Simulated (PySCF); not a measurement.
Compound: C4H9S (charge -1).
Atom-mapped SMILES: `[CH3:1][CH2:2][C@H:3]([CH3:4])[S-:5]` (hydrogens: H6, H7, H8 on C1; H9, H10 on C2; H11 on C3; H12, H13, H14 on C4)

Method: PBE0-D3(BJ)/def2-SVP geometry optimisation, gas phase (PySCF 2.14.0); density fitting, grid level 1; the optimiser is geomeTRIC in internal coordinates, started from a GFN2-xTB structure.

Step 0: E = -15115.6151 eV
```
atom  x, y, z in Å  |  force x, y, z in eV/Å
C1      1.8982   -0.0894    0.3670   -0.250  -0.130  -0.504
C2      0.6184   -0.1739   -0.4520    0.048  -0.064   0.734
C3     -0.6146    0.1538    0.3990   -0.138   0.529  -0.313
C4     -1.8922   -0.0681   -0.4086    0.476  -0.193   0.372
S5     -0.5506    1.8553    1.0201   -0.021   0.313   0.119
H6      1.9298   -0.8868    1.1104    0.074  -0.333   0.329
H7      1.9026    0.8674    0.8871   -0.116   0.437   0.225
H8      2.7853   -0.1636   -0.2646    0.412  -0.109  -0.199
H9      0.5171   -1.1778   -0.8923    0.011  -0.331  -0.191
H10     0.6681    0.5503   -1.2699   -0.090   0.261  -0.259
H11    -0.6285   -0.5250    1.2697    0.014  -0.337   0.032
H12    -1.9762   -1.1057   -0.7518   -0.105  -0.499  -0.232
H13    -1.8975    0.5914   -1.2761   -0.005   0.319  -0.308
H14    -2.7613    0.1714    0.2024   -0.311   0.137   0.196
```

Question: Estimate the geometry and energy of step 1. (The exact step hangs on the optimiser's Hessian estimate; all steps are aligned on step 0, rigid shifts and turns removed.)

Answer: E = -15115.6574 eV, largest force 0.166 eV/Å
```
atom  x, y, z in Å  |  force x, y, z in eV/Å
C1      1.9127   -0.0997    0.3594   -0.085   0.061  -0.093
C2      0.6156   -0.1704   -0.4340    0.050  -0.056   0.123
C3     -0.6226    0.1769    0.4052   -0.009   0.162   0.034
C4     -1.8886   -0.0743   -0.4104    0.077  -0.060   0.046
S5     -0.5810    1.8903    1.0351    0.049  -0.133  -0.076
H6      1.9551   -0.8993    1.1203    0.013   0.012   0.014
H7      1.9148    0.8743    0.8781    0.002   0.016   0.034
H8      2.8079   -0.1889   -0.2823   -0.020  -0.019   0.024
H9      0.5063   -1.1835   -0.8803   -0.027   0.022  -0.037
H10     0.6527    0.5597   -1.2620    0.009   0.003  -0.037
H11    -0.6365   -0.5278    1.2645   -0.006  -0.075   0.010
H12    -1.9678   -1.1235   -0.7724    0.002   0.025  -0.009
H13    -1.8957    0.6040   -1.2796   -0.042   0.023  -0.011
H14    -2.7741    0.1612    0.1992   -0.012   0.019  -0.022
```

The energy changes by -0.0423 eV. The first-order estimate −F·Δx gives -0.0875 eV and the mean of the old and new forces, exact on a quadratic surface, -0.0424 eV. The step makes an angle of 60° with the force vector and moves no atom by more than 0.049 Å.

The cost below is that of the whole optimisation. On one thread of an Arm Neoverse V1, shared host with 64 logical CPUs at a one-minute load of 20, this took 24 s and 0.49 GiB of memory at its peak.
